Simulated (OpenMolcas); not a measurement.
**singlet SiH+: a chain of runs**

We compute the energy (HF/cc-pVDZ), then the energy (CASSCF(2,2)/cc-pVDZ), then a single-point energy (CASPT2(2,2)/cc-pVDZ), then the energy (SC-NEVPT2(2,2)/cc-pVDZ), then the energy (MRCI(2,2)/cc-pVDZ) of singlet SiH+. 

Program for the calculation: OpenMolcas 26.06.

### 1 The structure to begin with

SiH+: 2 atoms, total charge +1, spin state singlet. SMILES of the parent species: `[SiH]`. The shape is that of a GFN2-xTB optimisation. That shape belongs to the parent species and isn't relaxed for this state.

Bond lengths: Si1–H2 1.517 Å.

### 2 A single-point energy at HF/cc-pVDZ (run 1)

coord.xyz

```xyz
2

Si     0.000000     0.000000     0.000000
H      0.000000     0.000000     1.516560
```

step1.input

```
&GATEWAY
 BasLib=$CurrDir
 Coord=coord.xyz
 Basis=cc-pVDZ
 Group=NoSym

&SEWARD

&SCF
 Charge=1
 PrOrbitals=1 1
```

The basis set cc-pVDZ is read from a file made from the Basis Set Exchange's data (not shown).

Run with:

```
$ export MOLCAS_MEM=1860
$ pymolcas step1.input > step1.log
```

The log of the run:

```text
--- Start Module: gateway ---
[...]
--- Stop Module: gateway /rc=_RC_ALL_IS_WELL_ ---
--- Start Module: seward ---
[...]
      Basis functions           23
--- Stop Module: seward /rc=_RC_ALL_IS_WELL_ ---
[...]
--- Start Module: scf ---
[...]
       Convergence after  10 Iterations
[...]
::    Total SCF energy                               -289.1544724549
[...]
      Total spin, S                                     0.0000000000
[...]
      Total electronic charge=   14.000000
      Total            charge=    1.000000
[...]
      Dipole Moment (debye):
      Origin of the operator (angstrom)=    0.0000    0.0000    0.0527
                   X=  8.1948E-16               Y= -3.2472E-16               Z=  5.8128E-01           Total=  5.8128E-01
      Center of Charge (angstrom)
[...]
--- Stop Module: scf /rc=_RC_ALL_IS_WELL_ ---
[...]
```

Run time: 2.5 s. Hardware: 1 thread of AMD EPYC 7R43 (Zen 3), shared host; peak memory 0.37 GiB.

### 3 The energy at CASSCF(2,2)/cc-pVDZ (run 2)

coord.xyz is that of step 2.

step2.input

```
&GATEWAY
BasLib = $CurrDir
Coord = coord.xyz
Basis = cc-pVDZ
Group = NoSym
&SEWARD
&RASSCF
FileOrb = $CurrDir/step1.ScfOrb
Spin = 1
Nactel = 2 0 0
Inactive = 6
Ras2 = 2
OrbListing = Nothing
OrbAppear = Compact
```

The basis set cc-pVDZ is read from a file made from the Basis Set Exchange's data (not shown).

Run with:

```
$ export MOLCAS_MEM=1860
$ pymolcas step2.input > step2.log
```

The log of the run:

```text
--- Start Module: gateway ---
[...]
--- Stop Module: gateway /rc=_RC_ALL_IS_WELL_ ---
--- Start Module: seward ---
[...]
      Basis functions           23
--- Stop Module: seward /rc=_RC_ALL_IS_WELL_ ---
[...]
--- Start Module: rasscf ---
[...]
      Number of active orbitals                  2
[...]
      Spin quantum number                      0.0
[...]
      Active orbitals                            2
[...]
      Number of CSFs                             3
[...]
      Number of root(s) required                 1
[...]
      Convergence after 12 iterations
[...]
      printout of CI-coefficients larger than  0.05 for root  1
      energy=    -289.173968
      conf/sym  11     Coeff  Weight
             1  20   0.98202 0.96437
             3  02  -0.18876 0.03563
      Natural orbitals and occupation numbers for root  1
      sym 1:   1.928740   0.071260
      ************************************************************************************************************************
      *                                                    Final results                                                     *
[...]
::    RASSCF root number  1 Total energy:   -289.17396815
[...]
      Total electronic charge=   14.000000
      Total            charge=    1.000000
[...]
      Dipole Moment (debye):
      Origin of the operator (angstrom)=    0.0000    0.0000    0.0527
                   X=  4.3947E-13               Y=  3.1676E-13               Z=  4.5758E-01           Total=  4.5758E-01
      Center of Charge (angstrom)
[...]
--- Stop Module: rasscf /rc=_RC_ALL_IS_WELL_ ---
[...]
```

It took 2.6 s on 1 thread of AMD EPYC 7R43 (Zen 3), shared host; peak memory 0.36 GiB.

### 4 A single-point energy at CASPT2(2,2)/cc-pVDZ (run 3)

coord.xyz is that of step 3.

step3.input

```
&GATEWAY
  BASLIB = $CurrDir
  COORD = coord.xyz
  BASIS = cc-pVDZ
  GROUP = NoSym

&SEWARD

&RASSCF
  FILEORB = $CurrDir/step2.RasOrb
  SPIN = 1
  NACTEL = 2 0 0
  INACTIVE = 6
  RAS2 = 2
  ORBLISTING = Nothing
  ORBAPPEAR = Compact

&CASPT2
  IMAGINARY = 0.1
  FROZEN = 5
```

The basis set cc-pVDZ is read from a file made from the Basis Set Exchange's data (not shown).

Run with:

```
$ export MOLCAS_MEM=1860
$ pymolcas step3.input > step3.log
```

The log of the run:

```text
--- Start Module: gateway ---
[...]
--- Stop Module: gateway /rc=_RC_ALL_IS_WELL_ ---
[...]
      Basis functions           23
[...]
--- Start Module: rasscf ---
[...]
      Number of active orbitals                  2
[...]
      Spin quantum number                      0.0
[...]
      Active orbitals                            2
[...]
      Number of CSFs                             3
[...]
      Number of root(s) required                 1
[...]
      Convergence after  4 iterations
[...]
      printout of CI-coefficients larger than  0.05 for root  1
      energy=    -289.173968
      conf/sym  11     Coeff  Weight
             1  20   0.98202 0.96437
             3  02  -0.18876 0.03563
      Natural orbitals and occupation numbers for root  1
      sym 1:   1.928740   0.071260
      ************************************************************************************************************************
      *                                                    Final results                                                     *
[...]
::    RASSCF root number  1 Total energy:   -289.17396815
[...]
      Total electronic charge=   14.000000
      Total            charge=    1.000000
[...]
      Dipole Moment (debye):
      Origin of the operator (angstrom)=    0.0000    0.0000    0.0527
                   X=  6.2430E-13               Y=  4.4553E-13               Z=  4.5759E-01           Total=  4.5759E-01
      Center of Charge (angstrom)
[...]
--- Stop Module: rasscf /rc=_RC_ALL_IS_WELL_ ---
--- Start Module: caspt2 ---
[...]
 ###    WARNING: User changed nr of frozen orbitals.                         ###
 ###############################################################################
[...]
      E2 (Variational):          -0.0436784173
      Total energy:            -289.2176465645
[...]
      Reference weight:           0.97796
[...]
::    CASPT2 Root  1     Total energy:   -289.21764656
[...]
--- Stop Module: caspt2 /rc=_RC_ALL_IS_WELL_ ---
[...]
```

Wall time 2.4 s (1 thread of AMD EPYC 7R43 (Zen 3), shared host); peak memory 0.36 GiB.

### 5 A single-point energy at SC-NEVPT2(2,2)/cc-pVDZ (run 4)

coord.xyz is that of step 4.

step4.input

```
>>> EXPORT MOLCAS_PRINT=2

&GATEWAY
 BasLib
 $CurrDir
 Coord
 coord.xyz
 Basis
 cc-pVDZ
 Group
 NoSym

&SEWARD

&RASSCF
 FileOrb
 $CurrDir/step2.RasOrb
 Spin
 1
 Nactel
 2 0 0
 Inactive
 6
 Ras2
 2
 OrbListing
 Nothing
 OrbAppear
 Compact

&CASPT2
 SC-NEVPT2
 Frozen
 5
```

The basis set cc-pVDZ is read from a file made from the Basis Set Exchange's data (not shown).

Run with:

```
$ export MOLCAS_MEM=1860
$ pymolcas step4.input > step4.log
```

The log of the run:

```text
--- Start Module: gateway ---
[...]
--- Stop Module: gateway /rc=_RC_ALL_IS_WELL_ ---
[...]
      Basis functions           23
[...]
--- Start Module: rasscf ---
[...]
      Number of active orbitals                  2
[...]
      Spin quantum number                      0.0
[...]
      Active orbitals                            2
[...]
      Number of CSFs                             3
[...]
      Number of root(s) required                 1
[...]
      Convergence after  4 iterations
[...]
      printout of CI-coefficients larger than  0.05 for root  1
      energy=    -289.173968
      conf/sym  11     Coeff  Weight
             1  20   0.98202 0.96437
             3  02  -0.18876 0.03563
      Natural orbitals and occupation numbers for root  1
      sym 1:   1.928740   0.071260
      ************************************************************************************************************************
      *                                                    Final results                                                     *
[...]
::    RASSCF root number  1 Total energy:   -289.17396815
[...]
      Total electronic charge=   14.000000
      Total            charge=    1.000000
[...]
      Dipole Moment (debye):
      Origin of the operator (angstrom)=    0.0000    0.0000    0.0527
                   X=  6.2430E-13               Y=  4.4553E-13               Z=  4.5759E-01           Total=  4.5759E-01
      Center of Charge (angstrom)
[...]
--- Stop Module: rasscf /rc=_RC_ALL_IS_WELL_ ---
--- Start Module: caspt2 ---
[...]
 ###    WARNING: User changed nr of frozen orbitals.                         ###
 ###############################################################################
[...]
      E2 (Variational):          -0.0407486667
[...]
      E2 (Variational):          -0.0407448159
      Total energy:            -289.2147129631
[...]
      Reference weight:           0.98106
[...]
::    SC-NEVPT2 Root  1     Total energy:   -289.21471296
[...]
--- Stop Module: caspt2 /rc=_RC_ALL_IS_WELL_ ---
[...]
```

It took 2.3 s on 1 thread of AMD EPYC 7R43 (Zen 3), shared host; peak memory 0.36 GiB.

### 6 A single-point energy at MRCI(2,2)/cc-pVDZ (run 5)

coord.xyz is that of step 5.

step5.input

```
&GATEWAY
 BasLib = $CurrDir
 Coord = coord.xyz
 Basis = cc-pVDZ
 Group = NoSym

&SEWARD

&RASSCF
 FileOrb = $CurrDir/step2.RasOrb
 Spin = 1
 Nactel = 2 0 0
 Inactive = 6
 Ras2 = 2
 OrbListing = Nothing
 OrbAppear = Compact

&MOTRA
 LumOrb
 Frozen = 5

&GUGA
 Electrons = 4
 Spin = 1
 Inactive = 1
 Active = 2
 CIAll = 1

&MRCI
 SDCI
```

The basis set cc-pVDZ is read from a file made from the Basis Set Exchange's data (not shown).

Run with:

```
$ export MOLCAS_MEM=1860
$ pymolcas step5.input > step5.log
```

The log of the run:

```text
--- Start Module: gateway ---
[...]
--- Stop Module: gateway /rc=_RC_ALL_IS_WELL_ ---
[...]
      Basis functions           23
[...]
      Number of active orbitals                  2
[...]
      Spin quantum number                      0.0
[...]
      Active orbitals                            2
[...]
      Number of CSFs                             3
[...]
      Number of root(s) required                 1
[...]
      Convergence after  4 iterations
[...]
      printout of CI-coefficients larger than  0.05 for root  1
      energy=    -289.173968
      conf/sym  11     Coeff  Weight
             1  20   0.98202 0.96437
             3  02  -0.18876 0.03563
      Natural orbitals and occupation numbers for root  1
      sym 1:   1.928740   0.071260
      ************************************************************************************************************************
      *                                                    Final results                                                     *
[...]
::    RASSCF root number  1 Total energy:   -289.17396815
[...]
      Dipole Moment (debye):
      Origin of the operator (angstrom)=    0.0000    0.0000    0.0527
                   X=  6.2430E-13               Y=  4.4553E-13               Z=  4.5759E-01           Total=  4.5759E-01
      Center of Charge (angstrom)
[...]
      *** WARNING: Default frozen orbitals is overwritten by user input.
      *** Default values:   2
[...]
--- Start Module: guga ---
[...]
--- Stop Module: guga /rc=_RC_ALL_IS_WELL_ ---
--- Start Module: mrci ---
[...]
       (But an ACPF correction will be computed)
       USE THE DEFAULT ACPF G-VALUE GFAC=  0.50000000000000000
[...]
                      CI ENERGY:  -289.23566684
[...]
                ACPF CORRECTION:    -0.00164419
[...]
      Total electronic charge=   14.000000
      Total            charge=    1.000000
[...]
     ACPF CORRECTION:     -0.00164419
[...]
  CI State   1     Total energy:   -289.23566684     QDav:     -0.00337840     QACPF:     -0.00164419
[...]
--- Stop Module: mrci /rc=_RC_ALL_IS_WELL_ ---
[...]
```

It took 2.4 s on 1 thread of AMD EPYC 7R43 (Zen 3), shared host; peak memory 0.37 GiB.

### 7 Summary of results

```
                                   quantity          value
            run 1, HF/cc-pVDZ: total energy  -289.15447 Eh
             run 1, HF/cc-pVDZ: HOMO energy      -17.99 eV
             run 1, HF/cc-pVDZ: LUMO energy       -6.97 eV
           run 1, HF/cc-pVDZ: HOMO–LUMO gap       11.01 eV
   run 2, CASSCF(2,2)/cc-pVDZ: total energy  -289.17397 Eh
   run 3, CASPT2(2,2)/cc-pVDZ: total energy  -289.21765 Eh
run 4, SC-NEVPT2(2,2)/cc-pVDZ: total energy  -289.21471 Eh
     run 5, MRCI(2,2)/cc-pVDZ: total energy  -289.23567 Eh
```
